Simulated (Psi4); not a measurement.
**M06-L/def2-SVP (sweep point 1) run of [BH4]− (SMILES [H][B-]([H])([H])[H])**

What is the energy change on altering one bond length of [BH4]− at M06-L/def2-SVP (sweep point 1)? 

Program for the calculation: Psi4 1.11.

### 1 The system as given

The species is [BH4]− (5 atoms), meant as a singlet with charge -1. SMILES: `[H][B-]([H])([H])[H]`. The shape is that of a GFN2-xTB optimisation.

Bond lengths: B1–H2 1.229 Å, B1–H3 1.229 Å, B1–H4 1.229 Å, B1–H5 1.229 Å. Angles: H2–B1–H3 109.5°, H2–B1–H4 109.5°, H2–B1–H5 109.5°, H3–B1–H4 109.5°, H3–B1–H5 109.5°, H4–B1–H5 109.5°.

### 2 The energy at M06-L/def2-SVP (sweep point 1)

input.in

```
memory 1600 MB

molecule geom {
  -1 1
  B      0.000000    -0.000190    -0.000050
  H      0.011880    -0.020580     1.229120
  H      1.154650     0.011840    -0.420810
  H     -0.587600     1.007810    -0.387560
  H     -0.578930    -0.998880    -0.420690
  units angstrom
  symmetry c1
}

set {
  basis                def2-SVP
  puream               true
  scf_type             pk
  dft_radial_points    99
  dft_spherical_points 590
}

energy_value, wavefunction = energy('m06-l', return_wfn=True)
```

Run with:

```console
$ psi4 -i input.in -o input.out -n 1
```

input.out, cut to the lines that bear on the results:

```text
[...]
  Running in c1 symmetry.
[...]
  Nuclear repulsion =   10.192673175633663
[...]
  Multiplicity = 1
[...]
  Nalpha       = 5
  Nbeta        = 5
[...]
    Number of basis functions: 34
[...]
   @RKS iter   1:   -26.97579011909183   -2.76557e-01   1.64677e-02 DIIS/ADIIS
[...]
   @RKS iter   7:   -27.22431333506093   -6.93818e-09   4.98198e-07 DIIS
[...]
    Orbital Energies [Eh]
    ---------------------
    Doubly Occupied:
       1A     -6.333233     2A     -0.204490     3A     -0.016814
       4A     -0.016765     5A     -0.016738
[...]
  @RKS Final Energy:   -27.22431333506093
   => Energetics <=
    Nuclear Repulsion Energy =             10.1926731756336633
    One-Electron Energy =                 -57.8697098969623056
    Two-Electron Energy =                  26.1918560790509147
    DFT Exchange-Correlation Energy =      -5.7391326927832020
    Empirical Dispersion Energy =           0.0000000000000000
    VV10 Nonlocal Energy =                  0.0000000000000000
    Total Energy =                        -27.2243133350609270
[...]
 Multipole Moments:
 ------------------------------------------------------------------------------------
     Multipole            Electronic (a.u.)      Nuclear  (a.u.)        Total (a.u.)
 ------------------------------------------------------------------------------------
 L = 1.  Multiply by 2.5417464519 to convert [e a0] to [Debye]
 Dipole X            :          0.0000252           -0.0000000            0.0000252
 Dipole Y            :         -0.0014691            0.0007126           -0.0007565
 Dipole Z            :         -0.0006011            0.0001950           -0.0004061
 Magnitude           :                                                    0.0008590
[...]
```

It took 6.6 s on 1 thread of Intel Xeon Platinum 8488C (Sapphire Rapids), shared host; peak memory 0.93 GiB.

### 3 The distorted shape

job.dat

```
memory 1600 mb

molecule m {
  -1 1
  B      0.463146     0.798765     0.336463
  H      0.475026     0.778375     1.565633
  H      1.617796     0.810795    -0.084297
  H     -0.124454     1.806765    -0.051047
  H     -0.578930    -0.998880    -0.420690
  symmetry c1
}

set globals {
  basis                def2-SVP
  puream               true
  scf_type             pk
  dft_radial_points    99
  dft_spherical_points 590
}

e, wfn = energy("m06-l", return_wfn=True)
```

Run with:

```console
$ psi4 -n 1 job.dat job.out
```

job.out, cut to the lines that bear on the results:

```text
[...]
  Running in c1 symmetry.
[...]
  Nuclear repulsion =    8.998392953855452
[...]
  Multiplicity = 1
[...]
  Nalpha       = 5
  Nbeta        = 5
[...]
    Number of basis functions: 34
[...]
   @RKS iter   1:   -26.85822519706909   -2.86966e-01   1.68743e-02 DIIS/ADIIS
[...]
   @RKS iter   8:   -27.14551705793770   -1.24077e-08   6.62893e-07 DIIS
[...]
    Orbital Energies [Eh]
    ---------------------
    Doubly Occupied:
       1A     -6.429729     2A     -0.229313     3A     -0.061609
       4A     -0.061574     5A      0.025861
[...]
  @RKS Final Energy:   -27.14551705793770
   => Energetics <=
    Nuclear Repulsion Energy =              8.9983929538554523
    One-Electron Energy =                 -55.0616293512033508
    Two-Electron Energy =                  24.5267041090229583
    DFT Exchange-Correlation Energy =      -5.6089847696127535
    Empirical Dispersion Energy =           0.0000000000000000
    VV10 Nonlocal Energy =                  0.0000000000000000
    Total Energy =                        -27.1455170579376954
[...]
 Multipole Moments:
 ------------------------------------------------------------------------------------
     Multipole            Electronic (a.u.)      Nuclear  (a.u.)        Total (a.u.)
 ------------------------------------------------------------------------------------
 L = 1.  Multiply by 2.5417464519 to convert [e a0] to [Debye]
 Dipole X            :          1.0259948           -0.3474073            0.6785875
 Dipole Y            :          1.7685083           -0.5985861            1.1699222
 Dipole Z            :          0.7448963           -0.2522244            0.4926719
 Magnitude           :                                                    1.4394181
[...]
```

Run time: 7.2 s. Hardware: 1 thread of Intel Xeon Platinum 8488C (Sapphire Rapids), shared host; peak memory 0.92 GiB.

### 4 Results

Level: M06-L/def2-SVP (sweep point 1).

| quantity | value |
| --- | --- |
| first shape: total energy | -27.22431 Eh |
| first shape: HOMO energy | -0.46 eV |
| first shape: LUMO energy | 9.88 eV |
| first shape: HOMO–LUMO gap (to an unbound level, set by the basis) | 10.34 eV |
| distorted shape: total energy | -27.14552 Eh |
| distorted shape: HOMO energy | 0.70 eV |
| distorted shape: LUMO energy | 5.35 eV |
| distorted shape: HOMO–LUMO gap (to an unbound level, set by the basis) | 4.65 eV |
| energy change with the B1–H5 bond stretched from 1.229 to 2.211 Å | 2.144 eV |

**Reading.** With the B1–H5 bond stretched from 1.229 to 2.211 Å the energy rises by 2.14 eV (49 kcal/mol). The first shape isn't relaxed at this level, so the change isn't measured from a minimum. The HOMO (distorted shape) lies at positive energy, 0.70 eV, as semi-local functionals often give for anions; only total energies tell whether the electron is bound.
